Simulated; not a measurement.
Species: fluorine atom, F (charge 0, doublet).

Wanted: electron affinity (to the singlet state of charge -1; a negative value means that the extra electron is unbound and the number depends on the basis; each state is the SCF solution reached for its spin), in eV. Cores are frozen in the correlated levels unless marked. Open shells are spin-unrestricted. Spin-orbit coupling is left out. No relativistic terms. Anions need diffuse functions: aug- sets have them; def2-D sets add few. CBS marks a two-point X^-3 extrapolation of the correlation energy; Hartree-Fock from the larger set.

CCSD(T)/CBS(aug-cc-pVTZ,aug-cc-pVQZ) gives 3.44 eV.

Task: Another calculation gave 3.67 eV. Which level was it?
A. r2SCAN/def2-TZVPD
B. PBE/def2-TZVPD
C. SVWN5/def2-TZVPD
D. B2PLYP/def2-TZVPD

Result: B, PBE/def2-TZVPD. The others give 3.43 (B2PLYP), 3.32 (r2SCAN), 4.14 (SVWN5) eV.
